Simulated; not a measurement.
Body-centred tetragonal In: elastic constant C12 by level of theory

No measured elastic constant is used here. C12 refers to x and y along the edges of the body-centred cell. On the face-centred tetragonal axes, turned by 45° about c and often used for indium, C12 has another value.

Q: Put these levels in order of the elastic constant C12 that they give for body-centred tetragonal In, smallest first: LDA (unnamed code at the measured cell), PBE, r²SCAN.

A: PBE (24.1 GPa), LDA at the measured cell (25.4 GPa), r²SCAN (29.2 GPa)

Unless a cell is named, each level is at its own relaxed cell (PBE 27.47, r²SCAN 26.26 Å³/atom).

At the measured cell LDA is under a tension of about 2.5 GPa: its own relaxed cell is smaller, and would be expected to be stiffer. The order of LDA and PBE here therefore doesn't compare the two functionals at like cells. Cutoffs differ between the levels. The program's density-functional and Hartree–Fock values are scalar-relativistic unless marked +SOC, with PAW data made under PBE.
